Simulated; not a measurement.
Input (CCSD(T)/aug-cc-pVDZ):

Input:
```yaml
crystal:
  periodic: [false, false, false]
  atoms:
    - {symbol: C, position_ang: [1.17148061, -0.30103000, -0.02185938]}
    - {symbol: C, position_ang: [0.00707414, 0.65997832, -0.12802736]}
    - {symbol: N, position_ang: [-1.27918118, -0.05648449, 0.03431982]}
    - {symbol: H, position_ang: [2.13081144, 0.22925184, 0.07838298]}
    - {symbol: H, position_ang: [1.10795195, -1.02382691, 0.85462919]}
    - {symbol: H, position_ang: [1.26619138, -0.95524367, -0.90428970]}
    - {symbol: H, position_ang: [0.08038441, 1.35802371, 0.72559417]}
    - {symbol: H, position_ang: [-1.20429109, -0.82735961, 0.73657031]}
    - {symbol: H, position_ang: [-1.49810838, -0.53914382, -0.83180536]}
basis:
  gaussian:
    orbitals: aug-cc-pVDZ
total_charge: -1
magnetization: {spin_polarized: false}
correlation: {method: ccsd_t, electrons: outside_noble_gas}
output: {forces: true}
```

Output:

```
WARN dft: RAYON_NUM_THREADS=4 ignored (pool sized by the plan → 4); use --threads N
Functional definition: HF
integrals: 0.24 GiB planned
1208 factors; integrals over basis functions are off by at most 7.8e-4 eV
mean field: 0.41 GiB planned
mean field evaluation 1: about -3632.8641 eV, gradient 2.4e1 eV
mean field evaluation 2: about -3632.8646 eV, gradient 2.4e1 eV
mean field evaluation 4: about -3634.8026 eV, gradient 4.2e0 eV
mean field evaluation 8: about -3634.8743 eV, gradient 7.6e-3 eV
mean field evaluation 16: about -3634.8724 eV, gradient 2.8e-1 eV
mean field evaluation 32: about -3626.2785 eV, gradient 2.4e1 eV
mean field -3634.87427084 eV, -133.5791656473 hartree, gradient 2.0e-6 eV, S^2 0.000000; 0 other end points of the search recorded, 0 dependent functions left out
3 core orbitals not correlated
reference -3634.87427084 eV, -133.5791656473 hartree; 10, 10 occupied and 110, 110 virtual orbitals, 1208 factors
densities: 1.34 GiB planned
second order -13.99151455 eV of doubles, -0.00000000 eV of singles
coupled cluster: 0.73 GiB planned
cycle   1  -14.46069930 eV  change   -4.7e-1 eV  update   1.1e-1
cycle   2  -14.78974092 eV  change   -3.3e-1 eV  update   4.1e-2
cycle   3  -14.92887626 eV  change   -1.4e-1 eV  update   3.4e-2
cycle   4  -14.95511173 eV  change   -2.6e-2 eV  update   1.7e-2
cycle   5  -14.94515418 eV  change    1.0e-2 eV  update   1.3e-2
cycle   6  -14.94418723 eV  change    9.7e-4 eV  update   8.9e-3
cycle   7  -14.94702459 eV  change   -2.8e-3 eV  update   4.5e-3
cycle   8  -14.94671694 eV  change    3.1e-4 eV  update   2.2e-3
cycle   9  -14.94698013 eV  change   -2.6e-4 eV  update   9.7e-4
cycle  10  -14.94797522 eV  change   -1.0e-3 eV  update   4.6e-4
cycle  11  -14.94763258 eV  change    3.4e-4 eV  update   2.4e-4
cycle  12  -14.94751473 eV  change    1.2e-4 eV  update   1.2e-4
cycle  13  -14.94755931 eV  change   -4.5e-5 eV  update   6.9e-5
cycle  14  -14.94753749 eV  change    2.2e-5 eV  update   4.1e-5
cycle  15  -14.94755356 eV  change   -1.6e-5 eV  update   2.3e-5
cycle  16  -14.94756859 eV  change   -1.5e-5 eV  update   1.4e-5
cycle  17  -14.94756803 eV  change    5.6e-7 eV  update   6.6e-6
cycle  18  -14.94756507 eV  change    3.0e-6 eV  update   3.1e-6
cycle  19  -14.94756482 eV  change    2.5e-7 eV  update   1.7e-6
perturbative correction -0.56444467 eV, -0.0207429592 hartree
the calculation of the forces begins
Total energy: -3650.38628034 eV, -134.1492214817 hartree
Atom 0 at     1.171481    -0.301030    -0.021859 Å, force     0.292997    -0.273262    -0.131467 eV/Å
Atom 1 at     0.007074     0.659978    -0.128027 Å, force    -0.076823     0.098999    -0.071728 eV/Å
Atom 2 at    -1.279181    -0.056484     0.034320 Å, force    -0.455610     0.148769     0.037441 eV/Å
Atom 3 at     2.130811     0.229252     0.078383 Å, force     0.361366     0.228552     0.025357 eV/Å
Atom 4 at     1.107952    -1.023827     0.854629 Å, force    -0.142197    -0.069446     0.245974 eV/Å
Atom 5 at     1.266191    -0.955244    -0.904290 Å, force     0.019023    -0.173932    -0.272150 eV/Å
Atom 6 at     0.080384     1.358024     0.725594 Å, force    -0.002786     0.301495     0.275017 eV/Å
Atom 7 at    -1.204291    -0.827360     0.736570 Å, force     0.090755    -0.104264     0.170982 eV/Å
Atom 8 at    -1.498108    -0.539144    -0.831805 Å, force    -0.086727    -0.156912    -0.279426 eV/Å
Dipole moment:     0.155371    -0.527988     0.184905 e Å
```
